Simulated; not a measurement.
`C/C=C/C(F)F` + `C#C` → `C#C/C=C/C` + `FCF` at 298.15 K and 1 bar (formal exchange of groups at a C–C bond).

Computed with an electronic-structure code on PBE0-D4/def2-TZVP structures; ΔE is electronic, products minus reactants. CCSD(T)/CBS adds triple-zeta CCSD(T) − MP2 to the extrapolated MP2 energy (def2 sets, frozen cores). This one scheme is used for every species. Double bonds are as drawn, so ΔE can hold a change between cis and trans. Each species was taken in one conformer, which may not be the lowest.

| species | CCSD(T)/CBS energy (Eh) | H − E (kJ/mol) | S (J/(mol·K)) |
| --- | --- | --- | --- |
| `C/C=C/C(F)F` | -355.38421 | 266.1 | 336.0 |
| `C#C` | -77.22717 | 80.8 | 200.2 |
| `C#C/C=C/C` | -193.78897 | 252.7 | 310.3 |
| `FCF` | -238.82660 | 97.1 | 246.5 |

H − E and S are ideal-gas, rigid-rotor, harmonic terms from PBE0-D4/def2-TZVP, for one conformer and one mirror image of each species. 1 Eh = 2625.50 kJ/mol, R = 8.31446 J/(mol·K).

Problem. By hand: ΔE, ΔH, ΔS and ΔG.

Solution. ΔE = (-193.78897) + (-238.82660) − (-355.38421) − (-77.22717) = -0.00419 Eh = -11.0 kJ/mol. Δ(H − E) = 252.7 + 97.1 − 266.1 − 80.8 = 2.9, so ΔH = -8.1 kJ/mol. ΔS = 310.3 + 246.5 − 336.0 − 200.2 = 20.6 J/(mol·K). ΔG = -8.1 − 298.15 × (20.6)/1000 = -14.2 kJ/mol.

Problem. By hand: the equilibrium constant, and the temperature at which ΔG would vanish if ΔH and ΔS stayed fixed.

Solution. log₁₀ K = −ΔG/(RT ln 10) = 2.5. ΔH and −TΔS have one sign here, so there is no such temperature.

TΔS isn't small against ΔH here. A doubt of 5 kJ/mol in ΔE shifts log₁₀ K by 0.9 here. Other conformers and mirror images would add mixing entropy, several J/(mol·K) or more a flexible species. These are equilibria of isolated gas molecules and say nothing of rates. Largest T1 diagnostic: 0.013 (customary marks: 0.02 for closed shells, 0.045 for open ones).

Wall-clock times of runs on species here (4 to 12 atoms): PBE0-D4/def2-TZVP relaxation (4 runs), 2.4 to 30 s each; PBE0-D4/def2-TZVP vibrational analysis (4 runs), 6 s to 2.9 min each. They ran on 2 to 4 threads of AMD EPYC 9R45 or Arm Neoverse V1 (where recorded). Some hosts were shared with other jobs. The program was a development build.
